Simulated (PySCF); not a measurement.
**O2F (SMILES [O]OF): levels of theory compared**

Aim: a comparison of 6 runs (U-revPBE/def2-TZVPPD, UB3LYP/def2-TZVPPD, UBHLYP/def2-TZVPPD, UPBE/def2-TZVPPD, USVWN5/def2-TZVPPD, UTPSS/def2-TZVPPD) of O2F. 

The results are computed with PySCF 2.14.0.

2 further runs of the same task are left out: 2 set aside as unsound or not needed. Runs told in other sessions of the task aren't counted.

### 1 Starting point

O2F: 3 atoms, total charge 0, spin state doublet. SMILES: `[O]OF`. The O2–F3 distance was set to 1.563 Å, away from the relaxed value.

Bond lengths: O1–O2 1.373 Å. A long bond or contact: O2–F3 1.563 Å.

### 2 The energy at U-revPBE/def2-TZVPPD (run 1)

File run.py:

```python
from pyscf import gto, dft

mol = gto.M(
    atom='''
O      2.028704    -0.773932     1.033710
O      0.235630     0.920108     0.230547
F     -2.030397    -0.367155    -1.159460
''',
    charge=0,
    max_memory=1860,
    unit='bohr',
    verbose=4,
    basis='def2-tzvppd',
    spin=1,
)

mf = dft.UKS(mol, xc='revpbe')
mf.conv_tol = 1e-10
mf.grids.level = 5
mf.kernel()
if not mf.converged:
    mf = mf.newton().run(mf.mo_coeff, mf.mo_occ)

etot = mf.e_tot
print('E(%s) = %.9f' % ('REVPBE', etot))
```

The run is started by

```console
$ OMP_NUM_THREADS=1 python run.py
```

Standard output:

```text
PySCF version 2.14.0

[INPUT] num. atoms = 3
[INPUT] num. electrons = 25
[INPUT] charge = 0
[INPUT] spin (= nelec alpha-beta = 2S) = 1
[INPUT] symmetry False subgroup None
[INPUT] Mole.unit = bohr
[INPUT] Symbol           X                Y                Z      unit          X                Y                Z       unit  Magmom
[INPUT]  1 O      1.073543924502  -0.409547177202   0.547015774700 AA    2.028704000000  -0.773932000000   1.033710000000 Bohr   0.0
[INPUT]  2 O      0.124690026209   0.486900185185   0.122000218446 AA    0.235630000000   0.920108000000   0.230547000000 Bohr   0.0
[INPUT]  3 F     -1.074439821520  -0.194290058875  -0.613559808973 AA   -2.030397000000  -0.367155000000  -1.159460000000 Bohr   0.0

nuclear repulsion = 64.5922591391485
number of shells = 42
number of NR pGTOs = 165
number of NR cGTOs = 120
basis = def2-tzvppd
ecp = {}

[... 36 lines left out ...]
WARN: HOMO -0.258946337603959 >= LUMO -0.258946337603938
[... 58 lines left out ...]
converged SCF energy = -250.113243691473  <S^2> = 0.7557026  2S+1 = 2.0056945
E(REVPBE) = -250.113243691
```

It took 23 s on 1 thread of Arm Neoverse V2, shared host; peak memory 0.65 GiB.

### 3 A single-point energy at UB3LYP/def2-TZVPPD (run 2)

File run.py:

```python
from pyscf import gto, dft

molecule = gto.Mole()
molecule.atom = '''
O      1.073544    -0.409547     0.547016
O      0.124690     0.486900     0.122000
F     -1.074440    -0.194290    -0.613560
'''
molecule.basis = 'def2-tzvppd'
molecule.charge = 0
molecule.verbose = 3
molecule.spin = 1
molecule.max_memory = 1860
molecule.build()

mf = dft.UKS(molecule, xc='b3lyp')
mf.conv_tol = 1e-10
mf.grids.level = 5
mf.kernel()
if not mf.converged:
    mf = mf.newton().run(mf.mo_coeff, mf.mo_occ)

energy = mf.e_tot
print('E = %.10f Eh' % energy)
```

The run is started by

```console
$ OMP_NUM_THREADS=1 python run.py
```

Standard output:

```text
WARN: HOMO -0.276326576485928 >= LUMO -0.276326576485914

converged SCF energy = -250.154235175655  <S^2> = 0.76925065  2S+1 = 2.0191589
E = -250.1542351757 Eh
```

It took 33 s on 1 thread of Arm Neoverse V2, shared host; peak memory 0.65 GiB.

Runs 3 to 5 aren't shown in full; the table further down has their settings and results.

### 4 The energy at UTPSS/def2-TZVPPD (run 6)

File calc.py:

```python
from pyscf import gto, dft

mol = gto.M(
    atom='''
O        1.073544      -0.409547       0.547016
O        0.124690       0.486900       0.122000
F       -1.074440      -0.194290      -0.613560
''',
    max_memory=1860,
    verbose=4,
    basis='def2-tzvppd',
    spin=1,
)

myscf = dft.UKS(mol, xc='tpss')
myscf.grids.level = 5
myscf.conv_tol = 1e-10
myscf.kernel()
if not myscf.converged:
    myscf = myscf.newton().run(myscf.mo_coeff, myscf.mo_occ)

etot = myscf.e_tot
print('Final energy', etot)
```

The run is started by

```console
$ OMP_NUM_THREADS=1 python calc.py
```

Standard output:

```text
PySCF version 2.14.0

[INPUT] num. atoms = 3
[INPUT] num. electrons = 25
[INPUT] charge = 0
[INPUT] spin (= nelec alpha-beta = 2S) = 1
[INPUT] symmetry False subgroup None
[INPUT] Mole.unit = angstrom
[INPUT] Symbol           X                Y                Z      unit          X                Y                Z       unit  Magmom
[INPUT]  1 O      1.073544000000  -0.409547000000   0.547016000000 AA    2.028704142670  -0.773931665137   1.033710425755 Bohr   0.0
[INPUT]  2 O      0.124690000000   0.486900000000   0.122000000000 AA    0.235629950472   0.920107650051   0.230546587197 Bohr   0.0
[INPUT]  3 F     -1.074440000000  -0.194290000000  -0.613560000000 AA   -2.030397337278  -0.367154888742  -1.159460360988 Bohr   0.0

nuclear repulsion = 64.5922571015516
number of shells = 42
number of NR pGTOs = 165
number of NR cGTOs = 120
basis = def2-tzvppd
ecp = {}

[... 35 lines left out ...]
WARN: HOMO -0.265411886137656 >= LUMO -0.265411886137663
[... 66 lines left out ...]
converged SCF energy = -250.204659826776  <S^2> = 0.75549215  2S+1 = 2.0054846
Final energy -250.20465982677638
```

It took 70 s on 1 thread of Arm Neoverse V2, shared host; peak memory 0.71 GiB.

### 5 Overview of the runs

| run | level | energy (Eh) | dipole moment (D) | HOMO energy (eV) | LUMO energy (eV) | wall time |
| --- | --- | --- | --- | --- | --- | --- |
| 1 | U-revPBE/def2-TZVPPD | -250.113244 | 0.92 | -8.20 | -6.42 | 23 s |
| 2 | UB3LYP/def2-TZVPPD | -250.154235 | 0.94 | -10.25 | -5.58 | 33 s |
| 3 | UBHLYP/def2-TZVPPD | -250.012252 | 0.84 | -12.60 | -3.28 | 3.4 min |
| 4 | UPBE/def2-TZVPPD | -249.946088 | 0.92 | -8.26 | -6.54 | 23 s |
| 5 | USVWN5/def2-TZVPPD | -248.487710 | 0.91 | -8.36 | -6.96 | 16 s |
| 6 | UTPSS/def2-TZVPPD | -250.204660 | 0.93 | -8.50 | -6.35 | 70 s |

### 6 Summary of results

```
                                 quantity          value
                      run 6: total energy  -250.20466 Eh
                     run 6: dipole moment         0.93 D
run 6: HOMO energy (highest over α and β)       -8.50 eV
 run 6: LUMO energy (lowest over α and β)       -6.35 eV
                              run 6: ⟨S²⟩          0.755
```

In words: The dipole moment (its size) runs from 0.84 D (UBHLYP/def2-TZVPPD) to 0.94 D (UB3LYP/def2-TZVPPD). Totals of different functionals can't be ranked against each other. Spin contamination of the reference: run 3 ⟨S²⟩ = 0.95. All runs together took 6.1 min, the longest 3.4 min.
